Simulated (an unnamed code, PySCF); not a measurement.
Molecule: sum formula HSO (charge 0, doublet). It need not be the lowest isomer of its formula. 
Structure (B3LYP-D3(BJ)/def2-TZVP (unnamed code) minimum search):
```xyz
3

O     -0.0524     0.0068    -1.0363
S     -0.0259    -0.0170     0.6033
H      0.8344     0.2184    -1.3626
```
Charge 0, spin multiplicity 2.


Property: enthalpy of formation at 298 K (from the atomisation energy, B3LYP-D3(BJ)/def2-TZVP harmonic zero-point and thermal terms from PySCF, and the atoms' enthalpies of formation in the G2/97 table; no spin-orbit terms, and no core term in the frozen-core levels), in eV. Cores are frozen in the correlated levels unless marked. UHF or UKS for open shells. No spin-orbit coupling. Non-relativistic. The coupled-cluster limit lacks core correlation, which all-electron functionals hold. CBS(X,Y): correlation extrapolated as X^-3; Hartree-Fock from the larger set. [CCSD(T)-MP2]/basis is that difference in the basis named.

```
level                                                               program  enthalpy of formation at 298 K (eV)  minus last row
-----------------------------------------------------------  --------------  -----------------------------------  --------------
B3LYP-D3(BJ)/def2-TZVPD                                     unnamed + dftd3                                -0.10           -0.02
TPSSh/def2-TZVPD                                                      PySCF                                 0.02            0.10
HSE06-D4/def2-TZVPD                                         unnamed + dftd4                                -0.05            0.03
HSE06/def2-TZVPD                                                    unnamed                                -0.03            0.05
LC-wPBE-D4/def2-TZVPD                                       unnamed + dftd4                                -0.03            0.05
B2PLYP/def2-TZVPD                                                   unnamed                                 0.05            0.13
MP2/def2-TZVPP                                                      unnamed                                 0.04            0.12
MP2/def2-QZVPPD                                                     unnamed                                -0.21           -0.13
MP2/CBS(cc-pV(T+d)Z,cc-pV(Q+d)Z)                                    unnamed                                -0.35           -0.27
RI-MP2/cc-pV(Q+d)Z                                                  unnamed                                -0.19           -0.11
SCS-MP2/6-31G                                                       unnamed                                 2.93            3.01
SCS-MP2/aug-cc-pV(D+d)Z                                             unnamed                                 0.61            0.69
SCS-MP2/def2-SVPD                                                   unnamed                                 0.65            0.73
SCS-MP2/def2-TZVPPD                                                 unnamed                                 0.09            0.17
CCSD/6-31G                                                          unnamed                                 3.00            3.08
CCSD/6-31G*                                                         unnamed                                 1.42            1.50
CCSD/aug-cc-pV(T+d)Z                                                unnamed                                 0.45            0.53
CCSD(T)/aug-cc-pV(T+d)Z                                             unnamed                                 0.19            0.27
CCSD(T)/def2-QZVPP                                                  unnamed                                 0.06            0.14
RI-MP2/CBS(def2-TZVPPD,def2-QZVPPD)+[CCSD(T)-MP2]/def2-SVPD         unnamed                                -0.10           -0.02
CCSD(T)/CBS(def2-TZVPPD,def2-QZVPPD)                                unnamed                                -0.08            0.00
```
